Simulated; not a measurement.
Species: C2H3, charge 1, singlet. C2H3+ (parent SMILES C=[CH], singlet).
B3LYP-D3(BJ)/def2-TZVP geometry from the program, for the open (classical) vinyl cation. The hydrogen-bridged form, which is the more stable one, was not run here:
```xyz
5

C      0.6664    -0.0823     0.0295
C     -0.5746     0.0710    -0.0254
H      1.7385    -0.2147     0.0769
H     -1.0222     1.0180    -0.3653
H     -1.2665    -0.7354     0.2640
```
Charge +1, spin multiplicity 1.

Total energies in aug-cc-pVDZ, 10 correlated electrons, 2 frozen orbitals. Radicals and triplets start from unrestricted determinants; spin-orbit coupling is neglected. Cores are frozen in correlated methods. No relativity. The T1 diagnostic of C2H3+ (parent SMILES [CH]=C, singlet) reaches 0.026 in the sets run. The spin of C2H3+ (parent SMILES [CH]=C, singlet) was assumed, and the state is the lowest solution found for it.

```tsv
method	program	energy (Eh)	minus CCSDT(Q) (mEh)
HF	unnamed code	-77.09474	275.94
MP2	unnamed code	-77.32843	42.25
CCSD	unnamed code	-77.35914	11.54
CCSD(T)	unnamed code	-77.36912	1.56
CCSDT(Q)	unnamed code	-77.37068	0.00
```

Rough core times of the program's runs on a shared machine: CCSD(T) under 20 s, CCSDT(Q) 30 s.
